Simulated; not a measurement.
A geometry relaxed with PBE-D3(BJ)/def2-TZVP, charge 0, multiplicity 2:

```xyz
2

C      0.5872     0.0000     0.0000
N     -0.5872     0.0000     0.0000
```

Task: Write the SMILES and the bond lengths and angles.

Result: `[C]#N`
Bonded distances (Å): C1–N2 1.174.
